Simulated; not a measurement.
Fluorite SrCl₂, treated with PBEsol (PAW).

Settings: plane-wave cutoff 520 eV, 8×8×8 k mesh, perturbation theory, force constants from a 4×4×4 q mesh, scalar-relativistic PAW data made under PBE.

Task: Estimate the high-frequency dielectric constant and static dielectric constant that the calculation returns.

Result: 
* **high-frequency dielectric constant**: 3.02
* **static dielectric constant**: 7.80
